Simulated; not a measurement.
Related cells compared by their volume per atom.

Cell A: CsSnI3 (Pnma), 20 atoms in the cell, k-point mesh 4×4×3 on the run's own vectors.
```
CELL_PARAMETERS angstrom
     -8.93789     0.00000     0.00000
      0.00000     0.00000    -8.69694
      0.00000   -12.51075     0.00000
ATOMIC_POSITIONS crystal
  Cs 0.06047 0.01931 0.25000
  Cs 0.93953 0.98069 0.75000
  Cs 0.43953 0.51931 0.75000
  Cs 0.56047 0.48069 0.25000
  Sn 0.50000 0.00000 0.00000
  Sn 0.00000 0.50000 0.00000
  Sn 0.00000 0.50000 0.50000
  Sn 0.50000 0.00000 0.50000
  I  0.29134 0.29307 0.03360
  I  0.70866 0.70693 0.96640
  I  0.20866 0.79307 0.96640
  I  0.79134 0.20693 0.03360
  I  0.79134 0.20693 0.46640
  I  0.20866 0.79307 0.53360
  I  0.70866 0.70693 0.53360
  I  0.29134 0.29307 0.46640
  I  0.50609 0.06832 0.75000
  I  0.49391 0.93168 0.25000
  I  0.99391 0.56832 0.25000
  I  0.00609 0.43168 0.75000
```

Cell B: CsSnI3 (Pnma), 20 atoms in the cell, k-point mesh 7×4×2 on the run's own vectors.
```
CsSnI3
1.0
    0.00000    -4.81718     0.00000
  -10.82834     0.00000     0.00000
    0.00000     0.00000   -18.12700
Cs I Sn
4 12 4
Cartesian
 -0.82709  -1.20430  -5.94716
 -4.58708  -3.61289 -15.01066
 -6.24125  -1.20430  -3.11634
-10.00125  -3.61289 -12.17984
 -5.14948  -1.20430  -7.06677
 -0.26468  -3.61289 -16.13027
-10.56365  -1.20430  -1.99673
 -5.67885  -3.61289 -11.06023
 -9.02634  -1.20430  -9.07041
 -7.21617  -3.61289 -18.13391
 -3.61217  -1.20430   0.00691
 -1.80200  -3.61289  -9.05659
 -8.55441  -3.61289  -5.26894
 -7.68810  -1.20430 -14.33244
 -3.14024  -3.61289  -3.79456
 -2.27393  -1.20430 -12.85806
 -7.15196  -3.61289  -7.98096
 -9.09055  -1.20430 -17.04446
 -1.73779  -3.61289  -1.08254
 -3.67638  -1.20430 -10.14604
```

Computed with an electronic-structure code (plane waves, PAW), the program's default PAW set. Each column's cells are at rest at that level. Cells are local rest points, mostly with their start's symmetry. Larger cells are relaxed from a start prepared with the learned potential CHGNet, on a coarser mesh till forces fall under 0.03 eV/Å, which some starts already meet. The meshes named are those of the closing points.

Values (Å³):

```csv
system,PBE
A,48.62
B,47.28
```

With PBE the value of A exceeds that of B by 1.34 Å³.

The program is a first-principles code.
